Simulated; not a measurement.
Input for the program: R-revPBE/def2-TZVPPD on CH4 (SMILES C). Files ending in .json are basis or fitting sets from the Basis Set Exchange.

Input:
```yaml
crystal:
  periodic: [false, false, false]
  atoms:
    - {symbol: C, position_ang: [0.00921336, -0.06723437, 0.19097256]}
    - {symbol: H, position_ang: [-0.35869810, 0.61287556, 0.95730673]}
    - {symbol: H, position_ang: [-0.43650266, -1.05181114, 0.33060710]}
    - {symbol: H, position_ang: [-0.25914949, 0.31170942, -0.79431912]}
    - {symbol: H, position_ang: [1.09373677, -0.14630387, 0.26221970]}
basis:
  gaussian:
    orbitals: def2-TZVPPD.json
hamiltonian:
  xc: {name: revPBE}
scf: {lower_state_search: off}
```

The head of its log:

```
WARN dft: RAYON_NUM_THREADS=1 ignored (pool sized by the plan → 1); use --threads N
Functional definition: revPBE
these checks for a lower state are left out or cut short: stability, starts, cluster_reference, orbital_swaps, neighbouring_geometries, increment
integrals: 0.01 GiB planned
410 factors; their error is unknown
mean field: 0.20 GiB planned
mean field evaluation 1: about -1095.5294 eV, gradient 5.6e1 eV
mean field evaluation 2: about -1087.8531 eV, gradient 7.1e1 eV
```

Problem. Predict the final total energy.

Solution. -40.5190 hartree.
